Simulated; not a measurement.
A nudged elastic band was laid between two geometries of BFH2 + H2 (6 atoms, charge 0, multiplicity 1).

The calculation used RKS PBE0-D4/def2-SVP.

```json
{
 "movable images": "5",
 "climbing image": "yes",
 "spring": "5.0 eV/Å²",
 "optimiser": "quadratic models (default)",
 "start path": "through a guess of the saddle point",
 "force threshold": "0.05 eV/Å",
 "iteration limit": "60",
 "end points": "relaxed"
}
```

Image 0:

```xyz
6
Properties=species:S:1:pos:R:3
B -0.009 0.450 0.025
F -0.019 0.904 1.262
H 1.064 0.296 -0.511
H -1.074 0.230 -0.504
H 0.080 -2.372 0.655
H 0.071 -2.034 1.337
```

Image 6:

```xyz
6
Properties=species:S:1:pos:R:3
B 0.014 -0.351 -0.216
F 0.010 -0.047 1.657
H 1.040 0.218 -0.502
H -1.045 0.156 -0.497
H 0.051 -1.562 -0.090
H 0.041 -0.939 1.912
```

Question: What changes between the two ends?

Answer: Bonds broken: B1–F2, H5–H6. Bonds formed: B1–H5, F2–H6. BFH2 + H2 becomes BH3 + FH.

Question: What energy profile does the band end with?

Answer: It converged. The highest image is number 4 of 0 to 6, 34.5 kcal/mol above the first end and 7.3 kcal/mol above the last; the last end lies 27.2 kcal/mol above the first. A vibrational analysis at the climbing image gives one clearly imaginary mode, 1067i cm⁻¹: a first-order saddle point. The orbitals stay closed-shell, which can raise the energy where a bond breaks towards radicals; this wasn't checked here.

```csv
image,path coordinate (Å),energy (kcal/mol),B1–F2 (Å),H5–H6 (Å),B1–H5 (Å)
0,0.00,0.0,1.32,0.76,2.89
1,0.50,0.3,1.32,0.76,2.41
2,1.00,2.7,1.33,0.76,1.97
3,1.51,14.1,1.40,0.80,1.57
4,2.01,34.5,1.63,1.09,1.31
5,2.44,28.9,1.85,1.56,1.23
6,2.87,27.2,1.90,2.10,1.22
```

Question: What is the geometry of the highest image?

Answer: 
```xyz
6
Properties=species:S:1:pos:R:3:forces:R:3
B 0.013 -0.233 0.021 0.00 -0.01 0.01
F 0.011 0.063 1.623 0.00 -0.01 -0.01
H 1.061 0.110 -0.456 0.00 0.00 0.00
H -1.056 0.056 -0.448 0.00 0.00 0.00
H 0.046 -1.519 0.285 0.00 0.00 0.00
H 0.036 -1.003 1.239 0.00 0.01 0.00
```

Question: What are the harmonic wavenumbers there?

Answer: 1067i, 735, 821, 922, 1092, 1144, 1167, 1469, 2022, 2314, 2617, 2735 cm⁻¹.

The run took 39 s on 1 thread of AMD EPYC 7R43 64-Core Processor (Zen 3), with other jobs on the host, peak memory 0.11 GiB.
